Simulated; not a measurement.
in.yaml

```yaml
crystal:
  periodic: [false, false, false]
  atoms:
    - {symbol: B, position_ang: [0.000000, 0.000000, 0.000000]}
    - {symbol: As, position_ang: [0.000000, 0.000000, 1.795100]}
basis:
  gaussian: {orbitals: cc-pVDZ}
magnetization: {spin_polarized: false}
correlation: {method: mrci, electrons: outside_noble_gas}
accuracy: high
output: {forces: true}
```

```sh
$ dft run in.yaml --threads 1 --pin off --events-out ev --progress --plain --max-ram 2393MiB
```

Task: What does the program do with this input?

Result: Refused. The input was made wrong on purpose (a method name that the input doesn't accept), so the run isn't a sound calculation of what was asked.
```
Error: YAML parse error: error: line 9 column 23: unknown variant `mrci`, expected one of mp2, rpa, ccsd, ccsd_t, bccd, bccd_t, ccsdt, ccsdt_q, ccsdt_q_b, ccsdtq, fci, sc_nevpt2, fic_nevpt4_sd, fic_mrcisd_q, fic_mrcisd_q_relaxed
  --> <input>:9:23
   |
 7 |   gaussian: {orbitals: cc-pVDZ}
 8 | magnetization: {spin_polarized: false}
 9 | correlation: {method: mrci, electrons: outside_noble_gas}
   |                       ^ unknown variant `mrci`, expected one of mp2, rpa, ccsd, ccsd_t, bccd, bccd_t, ccsdt, ccsdt_q, ccsdt_q_b, ccsdtq, fci, sc_nevpt2, fic_nevpt4_sd, fic_mrcisd_q, fic_mrcisd_q_relaxed
10 | accuracy: high
11 | output: {forces: true}
   |
```

Timing: the CCSD(T)/cc-pVDZ run behind this (2 atoms in its input) lasted 0.03 s of wall time on one thread of AMD EPYC. The host was shared, and the program was a development build.
